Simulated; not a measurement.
Reactions of C6H8, SMILES `C1=CCC=CC1`.

Program: an electronic-structure code. Geometries: PBE0-D4/def2-TZVP. ΔE: electronic, gas phase. CCSD(T)/CBS adds triple-zeta CCSD(T) − MP2 to the extrapolated MP2 energy (def2 sets, frozen cores). This one scheme is used for every species, atoms too. DFT in def2-TZVPP. Open shells (•) are unrestricted, without spin–orbit coupling. Spin–orbit coupling would lower the free atoms: a little for C. Each species was taken in one conformer, which may not be the lowest.

```tsv
reaction	PBE0-D4 (eV)	ωB97M-V (eV)	CCSD(T)/CBS(def2) (eV)
`C1=CCC=CC1` → `C=C1C=CCC1`	0.03	0.07	0.06
`C1=CCC=CC1` → `CC1C=CC=C1`	0.08	0.08	0.06
`C1=CCC=CC1` → `C=C1CCC1=C`	1.09	1.10	1.13
`C1=CCC=CC1` → `CC1=CCC=C1`	-0.09	-0.06	-0.06
`C1=CCC=CC1` → 6 C• + 8 H•	64.92	64.21	63.93
`C1=CCC=CC1` → `C1=C[C@H]2C[C@H]2C1`	0.39	0.44	0.50
`C1=CCC=CC1` → `CC=C=C=CC`	1.65	1.69	1.67
`C1=CCC=CC1` → `C1=CCCC=C1`	0.01	0.01	-0.01
`C1=CCC=CC1` → `C=CCC#CC`	1.60	1.44	1.41
```

Largest T1 diagnostic: 0.013, for `CC=C=C=CC`.

Wall-clock times of runs on species here: CCSD(T)/def2-TZVPP single point (9 runs), 15 s to 24 min each. They ran on 2 to 4 threads of various AMD EPYC, Arm Neoverse and Intel Xeon processors (where recorded), plus one NVIDIA H100 GPU for 2 of the runs. Some shared hosts and GPUs; development build.
